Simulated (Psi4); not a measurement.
# C2H3S− (SMILES C=C[S-]) at 3 levels

Wanted: a comparison of 3 runs (B3LYP/6-31G*, PBE0/def2-SVP) of C2H3S−. 

Program for the calculation: Psi4 1.11.

5 further runs of the same task are left out: 5 set aside as unsound or not needed.

**1. The molecule**

C2H3S− has 6 atoms, charge -1, and is taken as a singlet. SMILES: `C=C[S-]`. The coordinates come from a GFN2-xTB relaxation.

Bond lengths: C1–C2 1.339 Å, C2–S3 1.705 Å, C1–H4 1.079 Å, C1–H5 1.084 Å, C2–H6 1.095 Å. Angles: C1–C2–S3 127.1°, C1–C2–H6 118.2°, S3–C2–H6 114.7°, C2–C1–H4 121.5°, C2–C1–H5 121.8°, H4–C1–H5 116.7°.

**2. Energy and forces at B3LYP/6-31G(d) (spherical functions) (run 1)**

c2h3s.xyz

```xyz
6
C2H3S
C     -0.460730     0.221690    -0.536290
C      0.382310    -0.064990     0.464320
S      0.942830    -1.607330     0.925770
H     -0.871980    -0.551520    -1.166630
H     -0.761760     1.239390    -0.754870
H      0.769320     0.762760     1.067700
```

run.py

```python
import psi4

psi4.set_memory('1600 MB')
psi4.set_num_threads(1)
psi4.set_output_file('run.log', False)

with open('c2h3s.xyz') as f:
    atoms = ''.join(f.readlines()[2:])
mol = psi4.geometry('-1 1\n' + atoms + 'symmetry c1\nno_reorient\nno_com')

options = {'basis': '6-31G*', 'reference': 'rks', 'puream': True, 'e_convergence': 1e-09, 'd_convergence': 1e-08, 'scf_type': 'pk', 'dft_radial_points': 99, 'dft_spherical_points': 590}
psi4.set_options(options)

e_tot, wfn = psi4.gradient('b3lyp', return_wfn=True)
psi4.oeprop(wfn, 'LOWDIN_CHARGES', 'MULLIKEN_CHARGES', 'DIPOLE', title='B3LYP')
print('gradient / Eh bohr^-1')
print(e_tot.np.round(6))
print(f'energy = {wfn.energy():.10f} Eh')
```

Run with:

```sh
$ python run.py
```

run.log:

```text
[...]
  Running in c1 symmetry.
[...]
  Nuclear repulsion =   85.287794415772723
[...]
  Multiplicity = 1
[...]
  Nalpha       = 16
  Nbeta        = 16
[...]
    Number of basis functions: 52
[...]
   @RKS iter   1:  -475.90994045366142   -1.99900e-01   1.31019e-02 ADIIS/DIIS
[...]
   @RKS iter  11:  -476.20354942077637   -3.63798e-12   5.64802e-09 DIIS
[...]
    Orbital Energies [Eh]
    ---------------------
    Doubly Occupied:
       1A    -88.567592     2A     -9.991249     3A     -9.953708
       4A     -7.643626     5A     -5.608260     6A     -5.602012
       7A     -5.600067     8A     -0.565861     9A     -0.440940
      10A     -0.327816    11A     -0.245150    12A     -0.191340
      13A     -0.110961    14A     -0.090742    15A      0.025013
      16A      0.032193
[...]
  @RKS Final Energy:  -476.20354942077637
   => Energetics <=
    Nuclear Repulsion Energy =             85.2877944157727228
    One-Electron Energy =                -831.3816594696615994
    Two-Electron Energy =                 300.4865656317809339
    DFT Exchange-Correlation Energy =     -30.5962499986684193
    Empirical Dispersion Energy =           0.0000000000000000
    VV10 Nonlocal Energy =                  0.0000000000000000
    Total Energy =                       -476.2035494207763691
[...]
  -Total Gradient:
     Atom            X                  Y                   Z
    ------   -----------------  -----------------  -----------------
       1        0.008232636610    -0.011378402429     0.008626008521
       2       -0.003493531655    -0.004408943513    -0.004953301131
       3       -0.010450581851     0.022859839056    -0.009442780465
       4        0.002284591227     0.005239352724     0.003476419142
       5        0.001731016240    -0.006501288126     0.001199406330
       6        0.001693661608    -0.005812828911     0.001091161968
[...]
 Multipole Moments:
 ------------------------------------------------------------------------------------
     Multipole            Electronic (a.u.)      Nuclear  (a.u.)        Total (a.u.)
 ------------------------------------------------------------------------------------
 L = 1.  Multiply by 2.5417464519 to convert [e a0] to [Debye]
 Dipole X            :        -27.1824854           25.9843767           -1.1981086
 Dipole Y            :         46.4169765          -44.0806020            2.3363745
 Dipole Z            :        -26.6953387           25.5617584           -1.1335804
 Magnitude           :                                                    2.8599151
[...]
  Mulliken Charges: (a.u.)
   Center  Symbol    Alpha    Beta     Spin     Total
       1     C     3.18551  3.18551  0.00000 -0.37101
       2     C     3.07048  3.07048  0.00000 -0.14095
       3     S     8.32721  8.32721  0.00000 -0.65443
       4     H     0.46267  0.46267  0.00000  0.07465
       5     H     0.48358  0.48358  0.00000  0.03283
       6     H     0.47055  0.47055  0.00000  0.05891
   Total alpha = 16.00000, Total beta = 16.00000, Total charge = -1.00000
  Lowdin Charges: (a.u.)
   Center  Symbol    Alpha    Beta     Spin     Total
[...]
```

On the terminal:

```text
gradient / Eh bohr^-1
[[ 0.008233 -0.011378  0.008626]
 [-0.003494 -0.004409 -0.004953]
 [-0.010451  0.02286  -0.009443]
 [ 0.002285  0.005239  0.003476]
 [ 0.001731 -0.006501  0.001199]
 [ 0.001694 -0.005813  0.001091]]
energy = -476.2035494208 Eh
```

Wall time 6.9 s (1 thread of Intel Xeon 6975P-C (Granite Rapids), shared host); peak memory 0.68 GiB.

**3. Energy and forces at B3LYP/6-31G(d) (Cartesian functions) (run 2)**

c2h3s.xyz is that of step 2.

c2h3s.py

```python
import psi4

psi4.set_memory('1600 MB')
psi4.set_num_threads(1)
psi4.core.set_output_file('output.dat', False)

with open('c2h3s.xyz') as f:
    atoms = ''.join(f.readlines()[2:])
m = psi4.geometry('-1 1\n' + atoms + 'symmetry c1\nno_reorient\nno_com')

psi4.set_options({
    'puream': False,
    'e_convergence': 1e-09,
    'd_convergence': 1e-08,
    'scf_type': 'pk',
    'dft_radial_points': 99,
    'dft_spherical_points': 590,
})

energy_value, wavefunction = psi4.gradient('b3lyp/6-31G*', molecule=m, return_wfn=True)
psi4.oeprop(wavefunction, 'MULLIKEN_CHARGES', 'DIPOLE', 'QUADRUPOLE', title='B3LYP')
print('gradient / Eh bohr^-1')
print(energy_value.np.round(6))
print(f'energy = {wavefunction.energy():.10f} Eh')
```

Run with:

```sh
$ python c2h3s.py
```

output.dat (excerpt; [...] marks lines left out):

```text
[...]
  Running in c1 symmetry.
[...]
  Nuclear repulsion =   85.287794415772723
[...]
  Multiplicity = 1
[...]
  Nalpha       = 16
  Nbeta        = 16
[...]
    Number of basis functions: 55
[...]
   @RKS iter   1:  -475.91177958809288   -2.00528e-01   1.26994e-02 DIIS/ADIIS
[...]
   @RKS iter  11:  -476.20808685582972   -3.24007e-12   6.40462e-09 DIIS
[...]
  @RKS Final Energy:  -476.20808685582972
   => Energetics <=
    Nuclear Repulsion Energy =             85.2877944157727228
    One-Electron Energy =                -831.3125472293357916
    Two-Electron Energy =                 300.3865383800625182
    DFT Exchange-Correlation Energy =     -30.5698724223292118
    Empirical Dispersion Energy =           0.0000000000000000
    VV10 Nonlocal Energy =                  0.0000000000000000
    Total Energy =                       -476.2080868558297198
[...]
  -Total Gradient:
     Atom            X                  Y                   Z
    ------   -----------------  -----------------  -----------------
       1        0.007971658220    -0.011296357895     0.008314912750
       2       -0.003130588349    -0.004687560076    -0.004545680857
       3       -0.010536602167     0.023040910355    -0.009522028912
       4        0.002278891306     0.005220229575     0.003466524195
       5        0.001726861408    -0.006488561873     0.001196310949
       6        0.001687591642    -0.005790910668     0.001086904062
[...]
 Multipole Moments:
 ------------------------------------------------------------------------------------
     Multipole            Electronic (a.u.)      Nuclear  (a.u.)        Total (a.u.)
 ------------------------------------------------------------------------------------
 L = 1.  Multiply by 2.5417464519 to convert [e a0] to [Debye]
 Dipole X            :        -27.1826742           25.9843767           -1.1982974
 Dipole Y            :         46.4171234          -44.0806020            2.3365214
 Dipole Z            :        -26.6955521           25.5617584           -1.1337938
 Magnitude           :                                                    2.8601988
 L = 2.  Multiply by 1.3450342976 to convert [e a0^2] to [Debye ang]
 Quadrupole XX       :        -90.8850755           65.3716758          -25.5133997
 Quadrupole XY       :         93.3096667          -88.8671384            4.4425283
[...]
  Mulliken Charges: (a.u.)
   Center  Symbol    Alpha    Beta     Spin     Total
[...]
```

The script printed:

```text
gradient / Eh bohr^-1
[[ 0.007972 -0.011296  0.008315]
 [-0.003131 -0.004688 -0.004546]
 [-0.010537  0.023041 -0.009522]
 [ 0.002279  0.00522   0.003467]
 [ 0.001727 -0.006489  0.001196]
 [ 0.001688 -0.005791  0.001087]]
energy = -476.2080868558 Eh
```

Run time: 7.5 s. Hardware: 1 thread of Intel Xeon 6975P-C (Granite Rapids), shared host; peak memory 0.71 GiB.

**4. Energy and forces at PBE0/def2-SVP (run 3)**

run.py

```python
import psi4

psi4.set_memory(1600000000)
psi4.set_num_threads(1)
psi4.core.set_output_file('psi4.out', False)

molecule = psi4.geometry("""
-1 1
C     -0.87065352     0.41893338    -1.01344122
C      0.72246119    -0.12281330     0.87743763
S      1.78169048    -3.03741349     1.74945175
H     -1.64780339    -1.04222175    -2.20461119
H     -1.43951777     2.34210766    -1.42649756
H      1.45380410     1.44140750     2.01766058
units au
symmetry c1
no_reorient
no_com
""")

psi4.set_options({
    'puream': True,
    'e_convergence': 1e-09,
    'd_convergence': 1e-08,
    'scf_type': 'pk',
    'dft_radial_points': 99,
    'dft_spherical_points': 590,
})

energy_value, wavefunction = psi4.gradient("pbe0/def2-SVP", return_wfn=True)
print('gradient / Eh bohr^-1')
print(energy_value.np.round(6))
print(f'energy = {wavefunction.energy():.10f} Eh')
```

Run with:

```sh
$ python run.py
```

psi4.out:

```text
[...]
  Running in c1 symmetry.
[...]
  Nuclear repulsion =   85.287794536389583
[...]
  Multiplicity = 1
[...]
  Nalpha       = 16
  Nbeta        = 16
[...]
    Number of basis functions: 61
[...]
   @RKS iter   1:  -475.48990046005036   -1.87318e-01   1.15330e-02 ADIIS/DIIS
[...]
   @RKS iter  11:  -475.78405301554460   -6.42331e-12   8.45126e-09 DIIS
[...]
    Orbital Energies [Eh]
    ---------------------
    Doubly Occupied:
       1A    -88.694275     2A    -10.040454     3A    -10.003033
       4A     -7.695460     5A     -5.638484     6A     -5.632230
       7A     -5.629802     8A     -0.578233     9A     -0.449730
      10A     -0.334556    11A     -0.254038    12A     -0.198565
      13A     -0.116236    14A     -0.103389    15A      0.023888
      16A      0.028027
[...]
  @RKS Final Energy:  -475.78405301554460
   => Energetics <=
    Nuclear Repulsion Energy =             85.2877945363895833
    One-Electron Energy =                -831.2968734875058772
    Two-Electron Energy =                 298.7148225605749303
    DFT Exchange-Correlation Energy =     -28.4897966250032226
    Empirical Dispersion Energy =           0.0000000000000000
    VV10 Nonlocal Energy =                  0.0000000000000000
    Total Energy =                       -475.7840530155446004
[...]
 Multipole Moments:
 ------------------------------------------------------------------------------------
     Multipole            Electronic (a.u.)      Nuclear  (a.u.)        Total (a.u.)
 ------------------------------------------------------------------------------------
 L = 1.  Multiply by 2.5417464519 to convert [e a0] to [Debye]
 Dipole X            :        -27.0296950           25.9843766           -1.0453184
 Dipole Y            :         46.1668093          -44.0806020            2.0862074
 Dipole Z            :        -26.5439418           25.5617583           -0.9821835
 Magnitude           :                                                    2.5317259
[...]
  -Total Gradient:
     Atom            X                  Y                   Z
    ------   -----------------  -----------------  -----------------
       1        0.009180680890    -0.013267909191     0.009493374224
       2       -0.009240059973     0.013440622819    -0.009385487353
       3       -0.005927705244     0.010635488568    -0.005684260185
       4        0.003552208639     0.009987632326     0.005787897833
       5        0.002554062182    -0.010911522650     0.001547990201
       6       -0.000120204744    -0.009885717127    -0.001760990549
[...]
```

On the terminal:

```text
gradient / Eh bohr^-1
[[ 0.009181 -0.013268  0.009493]
 [-0.00924   0.013441 -0.009385]
 [-0.005928  0.010635 -0.005684]
 [ 0.003552  0.009988  0.005788]
 [ 0.002554 -0.010912  0.001548]
 [-0.00012  -0.009886 -0.001761]]
energy = -475.7840530155 Eh
```

Wall time 7.5 s (1 thread of Intel Xeon 6975P-C (Granite Rapids), shared host); peak memory 0.77 GiB.

**5. The series**

| run | level | Cartesian functions | energy (Eh) | HOMO energy (eV) | LUMO energy (eV) | HOMO–LUMO gap (eV) | wall time |
| --- | --- | --- | --- | --- | --- | --- | --- |
| 1 | B3LYP/6-31G* (spherical functions) | no | -476.203549 | 0.88 | 6.37 | 5.50 | 6.9 s |
| 2 | B3LYP/6-31G* (Cartesian functions) | yes | -476.208087 | 0.87 | 6.37 | 5.50 | 7.5 s |
| 3 | PBE0/def2-SVP | no | -475.784053 | 0.76 | 6.47 | 5.70 | 7.5 s |

**6. Results**

| quantity | value |
| --- | --- |
| run 3: total energy | -475.78405 Eh |
| run 3: HOMO energy | 0.76 eV |
| run 3: LUMO energy | 6.47 eV |
| run 3: HOMO–LUMO gap (to an unbound level, set by the basis) | 5.70 eV |
| run 3: largest force on an atom | 0.968 eV/Å |

The HOMO–LUMO gap runs from 5.50 eV (B3LYP/6-31G*) to 5.70 eV (PBE0/def2-SVP). The two ends differ in method and basis. The empty levels of an anion lie above zero and hang on the basis. Totals of different functionals can't be ranked against each other. In runs 1, 2, 3 the HOMO lies above zero, so the outermost electron may be held by the basis alone. All runs together took 22 s, the longest 7.5 s.
